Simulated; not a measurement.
A run for the program: R-r2SCAN/def2-TZVPPD on Si2H6 (SMILES [SiH3][SiH3]) with ghost functions, monomers drawn apart or pushed together. Files ending in .json are basis or fitting sets from the Basis Set Exchange.

Input:
```yaml
crystal:
  periodic: [false, false, false]
  atoms:
    - {symbol: Si, position_ang: [-0.20187411, 0.23535660, 6.19895401]}
    - {symbol: Si, position_ang: [0.29252241, 0.41852725, 8.48311690]}
    - {symbol: H, position_ang: [-1.02111004, -0.96999437, 5.92989106]}
    - {symbol: H, position_ang: [1.05696604, 0.12173009, 5.41656535]}
    - {symbol: H, position_ang: [-0.93489366, 1.43080915, 5.71933066]}
    - {symbol: H, position_ang: [-0.96017374, 0.53720269, 9.26782972]}
    - {symbol: H, position_ang: [1.12702450, 1.61896729, 8.73093495]}
    - {symbol: H, position_ang: [1.03274146, -0.78114046, 8.94345101]}
basis:
  gaussian:
    orbitals: def2-TZVPPD.json
    ghost_atoms:
      - {symbol: I, position_ang: [-0.61206319, -0.35477476, -0.57036527]}
      - {symbol: H, position_ang: [0.32422235, -0.25240651, 0.74339824]}
hamiltonian:
  xc: {name: r2SCAN}
scf: {lower_state_search: off}
```

It printed:

```
Functional definition: r2SCAN
[...]
these checks for a lower state are left out or cut short: stability, starts, cluster_reference, orbital_swaps, neighbouring_geometries, increment
integrals: 0.22 GiB planned
1354 factors; their error is unknown
mean field: 1.29 GiB planned
mean field evaluation 1: about -15850.7116 eV, gradient 1.5e1 eV
mean field evaluation 2: about -15851.3750 eV, gradient 7.6e0 eV
mean field evaluation 4: about -15851.5414 eV, gradient 4.6e-1 eV
mean field evaluation 8: about -15851.5086 eV, gradient 3.4e-3 eV
mean field -15851.50857243 eV, -582.5321954985 hartree, gradient 3.8e-6 eV, S^2 0.000000; 0 other end points of the search recorded, 0 dependent functions left out
reference -15851.50858695 eV, -582.5321960319 hartree; 17, 17 occupied and 257, 257 virtual orbitals, 1354 factors
Total energy: -15851.50858695 eV, -582.5321960319 hartree
Checks for a lower state left out: stability, starts, cluster_reference, orbital_swaps, neighbouring_geometries, increment
```

The run converged.

Cost: very roughly 4 core-seconds.
